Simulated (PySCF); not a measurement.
Ligand series Mo(CO)5L. All species are isolated molecules in the gas phase. One relaxed conformer stands for each flexible species; it need not be the lowest. Multiplicities are imposed; where one is given, others were not computed. Strings in code marks are SMILES.

These are TPSSh-D3(BJ)/def2-TZVP // BP86-D3(BJ)/def2-SVP run with PySCF 2.14.0 values and carry that method's errors. 

| species | LUMO (eV) | HOMO–LUMO gap (eV) |
|---|---|---|
| L = NH3 ([Mo(CO)5(NH3)]) | -2.52 | 3.37 |
| L = CNH ([Mo(CO)5(CNH)]) | -2.09 | 4.18 |
| L = N2 ([Mo(CO)5(N2)]) | (withheld) | 3.97 |
| L = CS ([Mo(CO)5(CS)]) | -2.93 | 3.70 |
| L = C2H4 ([Mo(CO)5(C2H4)]) | (withheld) | 4.03 |
| L = O(CH3)2 ([Mo(CO)5(O(CH3)2)]) | -2.61 | (withheld) |
| L = CNCH3 | (withheld) | 4.11 |
| ligand removed ([Mo(CO)5]) | -3.79 | 2.79 |
| free ligand CS | -2.92 | 5.27 |
| free ligand CH3CN (`C(#N)C`) | – | 8.80 |
| free ligand O(CH3)2 (`COC`) | – | (withheld) |
| free ligand S(CH3)2 (`CSC`) | – | 6.13 |

**Question.** What belongs in the gaps?

**Answer.** 
- L = N2 ([Mo(CO)5(N2)]), LUMO (eV): -2.68
- L = C2H4 ([Mo(CO)5(C2H4)]), LUMO (eV): -2.22
- L = O(CH3)2 ([Mo(CO)5(O(CH3)2)]), HOMO–LUMO gap (eV): 3.29
- L = CNCH3, LUMO (eV): -1.95
- free ligand O(CH3)2 (`COC`), HOMO–LUMO gap (eV): 7.71
